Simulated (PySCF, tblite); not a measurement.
## Complex of methanol and hydrogen selenide

A gas-phase complex of methanol and hydrogen selenide; neutral, singlet. The structure comes from a short search (6 tight-binding starts) and was relaxed by PBE0-D3(BJ)/def2-SVPD; another way of binding may lie lower. Frequencies by PBE0-D3(BJ)/def2-SVPD show no clear imaginary mode.

```json
{"part": "1", "name": "methanol", "SMILES": "CO", "atoms": "1–6", "charge": "0", "multiplicity": "1"}
{"part": "2", "name": "hydrogen selenide", "SMILES": "[SeH2]", "atoms": "7–9", "charge": "0", "multiplicity": "1"}
```

```xyz
9

C    -0.360    0.352   -0.311
O     0.637   -0.627   -0.126
H    -0.686    0.797    0.644
H    -0.025    1.158   -0.985
H    -1.221   -0.147   -0.771
H     1.421   -0.226    0.256
Se   -0.237   -3.384    1.987
H    -1.348   -2.623    2.576
H     0.089   -2.277    1.061
```
Atom numbers follow the order of the file, from 1.

Contacts between parts, classed by geometry: H9···O2 2.105 Å (hydrogen bond, 175°).

Interaction energies are complex less parts, with the parts frozen as they stand in it; counterpoise-corrected, in kcal/mol (PySCF).

Question: How strongly do the parts interact, level by level?

Answer: 
| level | interaction | superposition error removed |
| --- | --- | --- |
| wB97M-D3(BJ)/def2-TZVPD | -2.33 | -0.11 |
| PBE0-D3(BJ)/def2-TZVPD | -2.94 | -0.10 |

Question: What holds them together? Decompose the wB97M-D3(BJ)/def2-TZVPD energy: frozen parts, their antisymmetrised product, then relaxation.

Answer: electrostatic -5.5, Pauli repulsion +6.7, orbital relaxation -2.7, dispersion correction -1.0 kcal/mol, which sum to the value before the counterpoise correction; the Pauli term holds the exchange-correlation of the frozen density too. Of the attraction, 60 % is electrostatic, 29 % is orbital relaxation, 11 % is dispersion correction.

The parts were also relaxed and run alone, at the levels used for the complex: vibrations by PBE0-D3(BJ)/def2-SVPD; shieldings by PBE0/pcSseg-2; core levels by delta-SCF with SCAN, pcX-2 on the ionised atom and pcseg-1 elsewhere, spin-free X2C.

Question: How do these values change when the complex forms?

Answer: 
```tsv
property	alone	in the complex	change
Se7–H9 bond (Å)	1.470	1.480	+0.010
stretch carried by H9 (cm⁻¹, harmonic)	2463, 2480	2366	-106 from the mean
its infrared intensity (km/mol)	6, 6	193	
shielding of H9 (ppm)	30.03	27.00	-3.03
shielding of O2 (ppm)	328.4	314.5	-13.8
shielding of Se7 (ppm)	2111.9	2162.1	+50.3
C1 1s core level (eV)	292.45	292.73	+0.28
O2 1s core level (eV)	539.01	539.28	+0.27
```

Question: What are the binding energy from relaxed parts (wB97M-D3(BJ)/def2-TZVPD), and ΔH and ΔG of association at 298.15 K and 1 atm?

Answer: -2.31 kcal/mol, -1.19 with zero-point energy; ΔH -1.0 and ΔG +6.1 kcal/mol, from harmonic vibrations by PBE0-D3(BJ)/def2-SVPD with low modes damped.

Shieldings and excitations lack spin-orbit coupling, which matters at and next to atoms heavier than Zn.

Run times: 6 timed runs behind this (inputs of 9 atoms) took 7.9 s to 6.1 min of wall time each (median 20 s), on one thread of Arm Neoverse V2. For example: PBE0/pcSseg-2 NMR shielding in PySCF, 24 s. The hosts were shared, so the times are rough.
